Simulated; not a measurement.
# Smallest direct gap on the k points sampled of rock-salt YN at several levels of theory

No measured value is used here.

| level (code) | value (eV) |
|---|---|
| LDA+SOC | 0.42 |
| r²SCAN+SOC | 0.91 |
| dielectric-dependent PBE hybrid | 1.02 |
| Hartree–Fock | 8.38 |

At these levels the smallest gap is indirect and lower: LDA+SOC 0.07, r²SCAN+SOC 0.55, dielectric-dependent PBE hybrid 0.61, Hartree–Fock 7.73 eV. Computed values are for a static lattice. Spin–orbit coupling is included only where a level's name says +SOC; with heavier elements it mostly lowers gaps and can invert bands.  Values are at the measured cell. Cutoffs and k meshes differ between the levels. The program's density-functional and Hartree–Fock values are scalar-relativistic unless marked +SOC, with PAW data made under PBE.

The program is a first-principles code.
